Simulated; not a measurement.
Input (B3LYP-D3(BJ)/def2-TZVP):

Input:
```yaml
crystal:
  periodic: [false, false, false]
  atoms:
    - {symbol: C, position_ang: [-0.22134168, 0.46872511, 0.00068878]}
    - {symbol: S, position_ang: [-0.22614713, -1.35288342, -0.01082003]}
    - {symbol: H, position_ang: [1.09700265, -1.50014188, -0.00836918]}
    - {symbol: H, position_ang: [-1.26160639, 0.77764252, -0.00381834]}
    - {symbol: H, position_ang: [0.26877710, 0.82813100, 0.90026782]}
    - {symbol: H, position_ang: [0.27929380, 0.83883271, -0.88848276]}
basis:
  gaussian:
    orbitals: def2-TZVP
hamiltonian:
  xc: b3lyp
  dispersion: d3bj
relax: {f_tol: 0.002, max_steps: 150}
```

Output:

```
Functional definition: B3LYP
integrals: 0.02 GiB planned
627 factors; their error is unknown
mean field: 0.22 GiB planned
mean field evaluation 1: about -11934.4408 eV, gradient 4.5e1 eV
mean field evaluation 2: about -11931.1875 eV, gradient 5.4e1 eV
mean field evaluation 4: about -11938.9899 eV, gradient 1.6e0 eV
mean field evaluation 8: about -11939.0036 eV, gradient 3.8e-2 eV
mean field -11939.00364700 eV, -438.7502914799 hartree, gradient 4.3e-5 eV, S^2 0.000000; 0 other end points of the search recorded, 0 dependent functions left out
the calculation of the forces begins
reference -11939.00384967 eV, -438.7502989281 hartree; 13, 13 occupied and 79, 79 virtual orbitals, 627 factors
relax step   1: F+E_penalty+E_count = -11939.14724636 eV  Δ(F+E_penalty+E_count) = +0.000e0 eV  max|allowed force component| = 3.161e-1 eV/Å  Δτ_max = 0.0000 Å  (24 SCF iters, accepted)
these checks for a lower state are left out or cut short: starts, cluster_reference, orbital_swaps, neighbouring_geometries, increment
integrals: 0.02 GiB planned
627 factors; their error is unknown
mean field: 0.22 GiB planned
mean field evaluation 16: about -11939.0025 eV, gradient 2.5e-3 eV
mean field -11939.01089284 eV, -438.7505577597 hartree, gradient 1.4e-5 eV, S^2 0.000000; 0 other end points of the search recorded, 0 dependent functions left out
the calculation of the forces begins
reference -11939.01109618 eV, -438.7505652323 hartree; 13, 13 occupied and 79, 79 virtual orbitals, 627 factors
relax step   2: F+E_penalty+E_count = -11939.15405537 eV  Δ(F+E_penalty+E_count) = -6.809e-3 eV  max|allowed force component| = 1.396e-1 eV/Å  Δτ_max = 0.0303 Å  (28 SCF iters, accepted)
these checks for a lower state are left out or cut short: starts, cluster_reference, orbital_swaps, neighbouring_geometries, increment
integrals: 0.02 GiB planned
627 factors; their error is unknown
mean field: 0.22 GiB planned
mean field -11939.01139878 eV, -438.7505763524 hartree, gradient 1.4e-5 eV, S^2 0.000000; 0 other end points of the search recorded, 0 dependent functions left out
the calculation of the forces begins
reference -11939.01160237 eV, -438.7505838344 hartree; 13, 13 occupied and 79, 79 virtual orbitals, 627 factors
relax step   3: F+E_penalty+E_count = -11939.15452603 eV  Δ(F+E_penalty+E_count) = -4.707e-4 eV  max|allowed force component| = 3.981e-2 eV/Å  Δτ_max = 0.0033 Å  (29 SCF iters, accepted)
these checks for a lower state are left out or cut short: starts, cluster_reference, orbital_swaps, neighbouring_geometries, increment
integrals: 0.02 GiB planned
627 factors; their error is unknown
mean field: 0.22 GiB planned
mean field evaluation 32: about -11939.0115 eV, gradient 6.9e-5 eV
mean field -11939.01145559 eV, -438.7505784402 hartree, gradient 1.4e-5 eV, S^2 0.000000; 0 other end points of the search recorded, 0 dependent functions left out
the calculation of the forces begins
reference -11939.01165921 eV, -438.7505859232 hartree; 13, 13 occupied and 79, 79 virtual orbitals, 627 factors
relax step   4: F+E_penalty+E_count = -11939.15456581 eV  Δ(F+E_penalty+E_count) = -3.978e-5 eV  max|allowed force component| = 1.904e-2 eV/Å  Δτ_max = 0.0027 Å  (29 SCF iters, accepted)
these checks for a lower state are left out or cut short: starts, cluster_reference, orbital_swaps, neighbouring_geometries, increment
integrals: 0.02 GiB planned
627 factors; their error is unknown
mean field: 0.22 GiB planned
mean field -11939.01144906 eV, -438.7505782003 hartree, gradient 1.4e-5 eV, S^2 0.000000; 0 other end points of the search recorded, 0 dependent functions left out
the calculation of the forces begins
reference -11939.01165269 eV, -438.7505856834 hartree; 13, 13 occupied and 79, 79 virtual orbitals, 627 factors
relax step   5: F+E_penalty+E_count = -11939.15457958 eV  Δ(F+E_penalty+E_count) = -1.377e-5 eV  max|allowed force component| = 1.709e-3 eV/Å  Δτ_max = 0.0012 Å  (29 SCF iters, accepted)
integrals: 0.02 GiB planned
627 factors; their error is unknown
mean field: 0.22 GiB planned
mean field -11939.01144906 eV, -438.7505782003 hartree, gradient 1.4e-5 eV, S^2 0.000000; 1 other end points of the search recorded, 0 dependent functions left out
the calculation of the forces begins
reference -11939.01165269 eV, -438.7505856834 hartree; 13, 13 occupied and 79, 79 virtual orbitals, 627 factors
Total energy: -11939.15478320 eV, -438.7558456330 hartree
Atom 0 at    -0.215240     0.464303     0.000326 Å, force     0.000187     0.000062    -0.000015 eV/Å
Atom 1 at    -0.227415    -1.358667    -0.012247 Å, force     0.001017     0.000499     0.000003 eV/Å
Atom 2 at     1.104148    -1.532626    -0.006675 Å, force    -0.001396    -0.000241     0.000008 eV/Å
Atom 3 at    -1.258858     0.774129    -0.002960 Å, force    -0.001098    -0.001034     0.000005 eV/Å
Atom 4 at     0.262047     0.850462     0.898448 Å, force     0.000635     0.000332     0.001707 eV/Å
Atom 5 at     0.271297     0.862706    -0.887425 Å, force     0.000655     0.000382    -0.001709 eV/Å
Dipole moment:     0.154228     0.285626     0.002741 e Å
```
